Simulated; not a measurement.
The input, for the program:

```yaml
crystal:
  periodic: [false, false, false]
  atoms:
    - {symbol: B, position_ang: [0.000000, 0.084416, 0.783587]}
    - {symbol: C, position_ang: [0.000000, -0.120961, -0.584032]}
    - {symbol: H, position_ang: [0.000000, 0.535945, -1.445249]}
basis:
  gaussian: {orbitals: "6-31++G**"}
total_charge: 1
magnetization: {spin_polarized: false, initial_magnetization: 1}
hamiltonian: {pseudopotentials: {relativity: none}}
correlation: {method: ccsd, electrons: all}
```

```sh
$ dft run in.yaml --threads 1 --pin off --events-out ev --progress --plain --max-ram 2393MiB
```

Output:

```
391 factors; integrals over basis functions are off by at most 1.0e-3 eV
mean field evaluation 1: about -1696.5773 eV, gradient 3.7e1 eV
mean field evaluation 2: about -1696.5847 eV, gradient 3.7e1 eV
mean field evaluation 4: about -1702.0192 eV, gradient 9.8e0 eV
mean field evaluation 8: about -1702.7948 eV, gradient 1.5e-1 eV
mean field evaluation 16: about -1701.5977 eV, gradient 3.0e0 eV
mean field evaluation 32: about -1701.8522 eV, gradient 2.8e-5 eV
mean field evaluation 64: about -1702.6874 eV, gradient 8.8e-1 eV
mean field evaluation 96: about -1702.2504 eV, gradient 1.4e-3 eV
mean field evaluation 128: about -1702.2504 eV, gradient 6.7e-3 eV
mean field evaluation 160: about -1701.7129 eV, gradient 2.6e0 eV
mean field evaluation 192: about -1701.2319 eV, gradient 1.6e0 eV
mean field evaluation 224: about -1701.3320 eV, gradient 7.5e-1 eV
mean field evaluation 256: about -1693.9617 eV, gradient 5.0e0 eV
mean field evaluation 288: about -1700.1554 eV, gradient 8.3e0 eV
mean field evaluation 320: about -1701.6812 eV, gradient 2.6e0 eV
mean field evaluation 352: about -1701.6498 eV, gradient 3.5e0 eV
mean field -1702.79548750 eV, -62.5765799694 hartree, gradient 4.3e-6 eV, S^2 0.750000; 10 other end points of the search recorded, 0 dependent functions left out
mean field evaluation 384: about -1701.9266 eV, gradient 3.8e-2 eV
mean field evaluation 416: about -1702.9218 eV, gradient 3.6e0 eV
mean field evaluation 448: about -1701.9268 eV, gradient 1.9e-5 eV
mean field evaluation 480: about -1701.8900 eV, gradient 5.4e-1 eV
mean field evaluation 512: about -1703.8995 eV, gradient 3.8e-1 eV
mean field evaluation 544: about -1697.5793 eV, gradient 8.5e-1 eV
mean field evaluation 576: about -1701.8363 eV, gradient 5.4e-1 eV
determinant -1702.79548750 eV, -62.5765799694 hartree, with singles and doubles -1707.43505709 eV, -62.7470810071 hartree
determinant -1702.25041726 eV, -62.5565490075 hartree, with singles and doubles -1707.09492167 eV, -62.7345812609 hartree
determinant -1701.85223024 eV, -62.5419159045 hartree, with singles and doubles -1707.95508104 eV, -62.7661915346 hartree
determinant -1702.79548750 eV, -62.5765799694 hartree, with singles and doubles -1707.44649348 eV, -62.7475012867 hartree
determinant -1701.85223024 eV, -62.5419159045 hartree, with singles and doubles -1707.94933770 eV, -62.7659804707 hartree
unrestricted determinant -1704.52193013 eV, -62.6400255658 hartree, S^2 1.7445
reference -1701.85223024 eV, -62.5419159045 hartree; 6, 5 occupied and 38, 39 virtual orbitals, 391 factors
second order -4.97775191 eV of doubles, -0.04671693 eV of singles
cycle   1  -6.09710466 eV  change    2.8e-6 eV  update   4.7e-6
cycle   2  -6.09710227 eV  change    2.4e-6 eV  update   4.0e-6
cycle   3  -6.09710065 eV  change    1.6e-6 eV  update   3.9e-6
Total energy: -1707.94933089 eV, -62.7659802207 hartree
```

Ran on 1 thread of Arm Neoverse V1, shared host: 4.5 s wall, 0.12 GiB peak host memory.
